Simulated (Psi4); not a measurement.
# CH4BN (SMILES [BH3-][N+]#C) at B3LYP/aug-cc-pVDZ (sweep point 4), part 2 of 2

Psi4 1.11. Earlier steps stand in the parts before.

## (3) The doublet cation

Contents of run.py:

```python
import psi4

psi4.set_memory(1600000000)
psi4.set_num_threads(1)
psi4.set_output_file('run.log', False)

geom = psi4.geometry("""
1 2
B     -0.679270     0.619350    -0.271430
N      0.343100    -0.317340     0.137940
C      1.158210    -1.058740     0.463380
H     -1.600190    -0.041380    -0.638300
H     -0.196850     1.266380    -1.147890
H     -0.931780     1.266950     0.696120
H      1.906790    -1.735220     0.760180
symmetry c1
""")

options = {'basis': 'aug-cc-pVDZ', 'reference': 'uks', 'puream': True, 'scf_type': 'pk', 'dft_radial_points': 99, 'dft_spherical_points': 590, 'd_convergence': 1e-05, 'e_convergence': 1e-05, 'maxiter': 100}
psi4.set_options(options)

E, wfn = psi4.energy("B3LYP", return_wfn=True)
print(f'total energy {E:.8f} hartree = {E * 27.211386:.5f} eV')
```

Command:

```
$ python run.py
```

run.log:

```text
h
    h
    h

    -----------------------------------------------------------------------

    Memory:     1.5 GiB
    Threads:    1
                ecpint, einsums, f̶o̶r̶t̶e̶, gauxc, gcp, g̶d̶m̶a̶, geometric, g̶p̶u̶_̶d̶f̶c̶c̶,
                i̶n̶t̶e̶g̶r̶a̶t̶o̶r̶x̶x̶, i̶p̶i̶, libefp, m̶d̶i̶, m̶p̶2̶d̶, m̶r̶c̶c̶, ooo,
                o̶p̶e̶n̶f̶e̶r̶m̶i̶o̶n̶p̶s̶i̶4̶, pcmsolver, p̶s̶i̶4̶f̶o̶c̶k̶c̶i̶, p̶s̶i̶x̶a̶s̶,
                p̶y̶e̶i̶n̶s̶u̶m̶s̶, r̶e̶s̶p̶, s̶i̶m̶i̶n̶t̶, s̶n̶s̶m̶p̶2̶,
                v̶2̶r̶d̶m̶_̶c̶a̶s̶s̶c̶f̶

   => Loading Basis Set <=

    Name: AUG-CC-PVDZ
    Role: ORBITAL
    Keyword: BASIS

         ---------------------------------------------------------
                                   SCF
                              UKS Reference
                        1 Threads,   1525 MiB Core
         ---------------------------------------------------------

  ==> Geometry <==

    Molecular point group: c1
    Full point group: C1

    Geometry (in Angstrom), charge = 1, multiplicity = 2:

       Center              X                  Y                   Z               Mass
    ------------   -----------------  -----------------  -----------------  -----------------
         B           -0.932566525948     0.852451683653    -0.373063599276    11.009305360000
         N            0.089803474052    -0.084238316347     0.036306400724    14.003074004430
         C            0.904913474052    -0.825638316347     0.361746400724    12.000000000000
         H           -1.853486525948     0.191721683653    -0.739933599276     1.007825032230
         H           -0.450146525948     1.499481683653    -1.249523599276     1.007825032230
         H           -1.185076525948     1.500051683653     0.594486400724     1.007825032230
         H            1.653493474052    -1.502118316347     0.658546400724     1.007825032230

  Running in c1 symmetry.

  Rotational constants: A =      4.24567  B =      0.30915  C =      0.30914 [cm^-1]
  Rotational constants: A = 127281.88022  B =   9267.95363  C =   9267.81723 [MHz]
  Nuclear repulsion =   59.851435501977981

  Charge       = 1
  Multiplicity = 2
  Electrons    = 21
  Nalpha       = 11
  Nbeta        = 10

  ==> Algorithm <==

  SCF Algorithm Type is PK.
  DIIS enabled.
  MOM disabled.
  Fractional occupation disabled.
  Guess Type is SAD.
  Energy threshold   = 1.00e-05
  Density threshold  = 1.00e-05
  Integral threshold = 1.00e-12

  ==> Primary Basis <==

  Basis Set: AUG-CC-PVDZ
    Blend: AUG-CC-PVDZ
    Number of shells: 47
    Number of basis functions: 105
    Number of Cartesian functions: 111
    Spherical Harmonics?: true
    Max angular momentum: 2

  ==> DFT Potential <==

   => LibXC <=

    Version 7.1.2

   => Composite Functional: B3LYP <=

    B3LYP Hyb-GGA Exchange-Correlation Functional

    Deriv               =              1
    GGA                 =           TRUE
    Meta                =          FALSE

    Exchange Hybrid     =           TRUE
    MP2 Hybrid          =          FALSE

   => Exchange Functionals <=

    0.0800   Slater exchange
    0.7200         Becke 88

   => Exact (HF) Exchange <=

    0.2000               HF

   => Correlation Functionals <=

    0.1900   Vosko, Wilk & Nusair (VWN5_RPA)
    0.8100   Lee, Yang & Parr

   => LibXC Density Thresholds  <==

    XC_HYB_GGA_XC_B3LYP:  1.00E-15

   => Molecular Quadrature <=

    Radial Scheme          =       TREUTLER
    Pruning Scheme         =           NONE
    Nuclear Scheme         =       TREUTLER

    Blocking Scheme        =         OCTREE
    BS radius alpha        =              1
    Pruning alpha          =              1
    Radial Points          =             99
    Spherical Points       =            590
    Total Points           =         393252
    Total Blocks           =           2817
    Max Points             =            256
    Max Functions          =            105
    Weights Tolerance      =       1.00E-15

  ==> Integral Setup <==

  Using in-core PK algorithm.
   Calculation information:
      Number of atoms:                   7
      Number of AO shells:              47
      Number of primitives:            103
      Number of atomic orbitals:       111
      Number of basis functions:       105

      Integral cutoff                 1.00e-12
      Number of threads:                 1

  Performing in-core PK
  Using 30974790 doubles for integral storage.
  We computed 636476 shell quartets total.
  Whereas there are 636756 unique shell quartets.

  ==> DiskJK: Disk-Based J/K Matrices <==

    J tasked:                  Yes
    K tasked:                  Yes
    wK tasked:                  No
    Memory [MiB]:              927
    Schwarz Cutoff:          1E-12

  Cached 16.7% of DFT collocation blocks in 0.188 [GiB].

  Minimum eigenvalue in the overlap matrix is 5.6908211494E-05.
  Reciprocal condition number of the overlap matrix is 5.9016524995E-06.
    Using symmetric orthogonalization.

  ==> Pre-Iterations <==

  SCF Guess: Superposition of Atomic Densities via on-the-fly atomic UHF (no occupation information).

   -------------------------
    Irrep   Nso     Nmo
   -------------------------
     A        105     105
   -------------------------
    Total     105     105
   -------------------------

  ==> Iterations <==

                        Total Energy        Delta E     RMS |[F,P]|

   @UKS iter SAD:  -119.38423192022802   -1.19384e+02   0.00000e+00
   @UKS iter   1:  -119.50049286275477   -1.16261e-01   5.71106e-03 ADIIS/DIIS
   @UKS iter   2:  -119.04889232800235    4.51601e-01   1.07211e-02 ADIIS/DIIS
   @UKS iter   3:  -119.67036544371466   -6.21473e-01   1.60151e-03 ADIIS/DIIS
   @UKS iter   4:  -119.68517340881975   -1.48080e-02   2.46476e-04 ADIIS/DIIS
   @UKS iter   5:  -119.68556372827602   -3.90319e-04   9.35205e-05 DIIS
   @UKS iter   6:  -119.68563267770605   -6.89494e-05   4.44302e-05 DIIS
   @UKS iter   7:  -119.68565870398707   -2.60263e-05   1.34030e-05 DIIS
   @UKS iter   8:  -119.68567109115548   -1.23872e-05   9.67094e-06 DIIS
   @UKS iter   9:  -119.68568679035982   -1.56992e-05   1.17201e-05 DIIS
   @UKS iter  10:  -119.68568076203263    6.02833e-06   1.19459e-05 DIIS
   @UKS iter  11:  -119.68569151605433   -1.07540e-05   1.26399e-05 DIIS
   @UKS iter  12:  -119.68561607600640    7.54400e-05   1.39770e-05 DIIS
   @UKS iter  13:  -119.68560457730997    1.14987e-05   1.38087e-05 DIIS
   @UKS iter  14:  -119.68559766640641    6.91090e-06   1.23013e-05 DIIS
   @UKS iter  15:  -119.68556152487641    3.61415e-05   2.39363e-05 DIIS
   @UKS iter  16:  -119.68556340907185   -1.88420e-06   2.85310e-05 DIIS
   @UKS iter  17:  -119.68556589658264   -2.48751e-06   2.30268e-05 DIIS
   @UKS iter  18:  -119.68556740505326   -1.50847e-06   7.80394e-06 DIIS
  Energy and wave function converged.

  ==> Post-Iterations <==

   Electrons on quadrature grid:
      Nalpha   =   11.0000002007 ; deviation = 2.007e-07
      Nbeta    =   10.0000001829 ; deviation = 1.829e-07
      Ntotal   =   21.0000003836 ; deviation = 3.836e-07

   @Spin Contamination Metric:   8.650298641E-03
   @S^2 Expected:                7.500000000E-01
   @S^2 Observed:                7.586502986E-01
   @S   Expected:                5.000000000E-01
   @S   Observed:                5.000000000E-01

    Orbital Energies [Eh]
    ---------------------

    Alpha Occupied:

       1A    -14.676330     2A    -10.564009     3A     -7.001738
       4A     -1.256168     5A     -0.942441     6A     -0.857694
       7A     -0.713212     8A     -0.712632     9A     -0.689739
      10A     -0.615682    11A     -0.560358

    Alpha Virtual:

      12A     -0.288238    13A     -0.277957    14A     -0.167953
      15A     -0.157780    16A     -0.114366    17A     -0.110563
      18A     -0.108287    19A     -0.092564    20A     -0.087705
      21A     -0.079379    22A     -0.069675    23A     -0.069203
      24A     -0.034875    25A     -0.027134    26A     -0.011386
      27A     -0.007524    28A     -0.007195    29A      0.000976
      30A      0.005275    31A      0.029287    32A      0.047822
      33A      0.059477    34A      0.072435    35A      0.085791
      36A      0.086308    37A      0.102751    38A      0.134129
      39A      0.138650    40A      0.162958    41A      0.174988
      42A      0.183772    43A      0.190164    44A      0.200212
      45A      0.224701    46A      0.229722    47A      0.235640
      48A      0.279256    49A      0.284407    50A      0.285927
      51A      0.310985    52A      0.311517    53A      0.320282
      54A      0.379438    55A      0.382676    56A      0.411822
      57A      0.417487    58A      0.422681    59A      0.467397
      60A      0.502825    61A      0.509358    62A      0.513512
      63A      0.516535    64A      0.528941    65A      0.588327
      66A      0.711123    67A      0.715130    68A      0.724440
      69A      0.776097    70A      0.800621    71A      0.807373
      72A      0.821922    73A      1.045225    74A      1.054818
      75A      1.062278    76A      1.138107    77A      1.146876
      78A      1.186326    79A      1.190443    80A      1.288628
      81A      1.290396    82A      1.302218    83A      1.308471
      84A      1.324275    85A      1.326820    86A      1.486916
      87A      1.508951    88A      1.528979    89A      1.640538
      90A      1.797419    91A      1.808858    92A      1.879497
      93A      1.961571    94A      1.965953    95A      2.007943
      96A      2.009411    97A      2.031097    98A      2.084294
      99A      2.084516   100A      2.126824   101A      2.493177
     102A      2.504132   103A      2.748361   104A      3.161187
     105A      3.779353

    Beta Occupied:

       1A    -14.676771     2A    -10.561277     3A     -6.998543
       4A     -1.251460     5A     -0.932230     6A     -0.851606
       7A     -0.693289     8A     -0.686682     9A     -0.665360
      10A     -0.548767

    Beta Virtual:

      11A     -0.490473    12A     -0.275340    13A     -0.271650
      14A     -0.165980    15A     -0.156172    16A     -0.111217
      17A     -0.106769    18A     -0.106661    19A     -0.081850
      20A     -0.081264    21A     -0.076674    22A     -0.068687
      23A     -0.066637    24A     -0.032818    25A     -0.024515
      26A     -0.009027    27A     -0.005242    28A     -0.004703
      29A      0.005699    30A      0.006811    31A      0.030177
      32A      0.064106    33A      0.064317    34A      0.074053
      35A      0.087666    36A      0.089874    37A      0.112372
      38A      0.138533    39A      0.139090    40A      0.164841
      41A      0.184868    42A      0.185636    43A      0.191666
      44A      0.207227    45A      0.232501    46A      0.233739
      47A      0.237491    48A      0.284725    49A      0.287217
      50A      0.287823    51A      0.316983    52A      0.317389
      53A      0.321773    54A      0.386848    55A      0.389659
      56A      0.417690    57A      0.421130    58A      0.424678
      59A      0.473826    60A      0.510747    61A      0.511989
      62A      0.520783    63A      0.521221    64A      0.536649
      65A      0.592152    66A      0.719469    67A      0.727867
      68A      0.728895    69A      0.788336    70A      0.806817
      71A      0.828721    72A      0.831592    73A      1.058561
      74A      1.060441    75A      1.065804    76A      1.148577
      77A      1.151379    78A      1.196835    79A      1.198134
      80A      1.293998    81A      1.307828    82A      1.309582
      83A      1.334021    84A      1.346145    85A      1.357024
      86A      1.492643    87A      1.540828    88A      1.549366
      89A      1.662069    90A      1.812006    91A      1.818058
      92A      1.882624    93A      1.979131    94A      1.981404
      95A      2.025818    96A      2.037522    97A      2.039172
      98A      2.108324    99A      2.109040   100A      2.128862
     101A      2.501901   102A      2.505662   103A      2.752828
     104A      3.164173   105A      3.785002

    Final Occupation by Irrep:
              A
    DOCC [    10 ]
    SOCC [     1 ]
    NA   [    11 ]
    NB   [    10 ]

  @UKS Final Energy:  -119.68556740505326

   => Energetics <=

    Nuclear Repulsion Energy =             59.8514355019779813
    One-Electron Energy =                -272.4075074477921135
    Two-Electron Energy =                 107.0561011509504397
    DFT Exchange-Correlation Energy =     -14.1855966101895756
    Empirical Dispersion Energy =           0.0000000000000000
    VV10 Nonlocal Energy =                  0.0000000000000000
    Total Energy =                       -119.6855674050532627

  UHF NO Occupations:
  HONO-2 :    9  A 1.9985212
  HONO-1 :   10  A 1.9973215
  HONO-0 :   11  A 1.0000000
  LUNO+0 :   12  A 0.0026785
  LUNO+1 :   13  A 0.0014788
  LUNO+2 :   14  A 0.0000921
  LUNO+3 :   15  A 0.0000399

Computation Completed

Properties will be evaluated at   0.000000,   0.000000,   0.000000 [a0]

Properties computed using the SCF density matrix

 Multipole Moments:

 ------------------------------------------------------------------------------------
     Multipole            Electronic (a.u.)      Nuclear  (a.u.)        Total (a.u.)
 ------------------------------------------------------------------------------------

 L = 1.  Multiply by 2.5417464519 to convert [e a0] to [Debye]
 Dipole X            :          1.3284490           -0.8313729            0.4970761
 Dipole Y            :         -1.3259127            0.7708137           -0.5550990
 Dipole Z            :          0.2523685           -0.3347067           -0.0823383
 Magnitude           :                                                    0.7496661

 ------------------------------------------------------------------------------------

	total time  =         49 seconds =       0.82 minutes
```

The script printed:

```text
total energy -119.68556741 hartree = -3256.81017 eV
```

It took 50 s on 1 thread of Intel Xeon Platinum 8488C (Sapphire Rapids), shared host; peak memory 0.67 GiB.

## (4) Results

The summary covers parts 1 to 2.

At B3LYP/aug-cc-pVDZ (sweep point 4):

| quantity | value |
| --- | --- |
| singlet CH4BN: total energy | -120.07615 Eh |
| singlet CH4BN: dipole moment | 5.30 D |
| singlet CH4BN: HOMO energy | -7.93 eV |
| singlet CH4BN: LUMO energy | -1.44 eV |
| singlet CH4BN: HOMO–LUMO gap | 6.49 eV |
| doublet cation: total energy | -119.68557 Eh |
| doublet cation: HOMO energy (highest over α and β) | -14.93 eV |
| doublet cation: LUMO energy (lowest over α and β) | -13.35 eV |
| doublet cation: ⟨S²⟩ | 0.759 |
| vertical ionisation energy (to the doublet cation) | 10.628 eV |

In words: Removing an electron at fixed nuclei costs 10.63 eV (1025 kJ/mol). The negative HOMO energy of the first species, 7.93 eV, lies 2.70 eV below that difference.
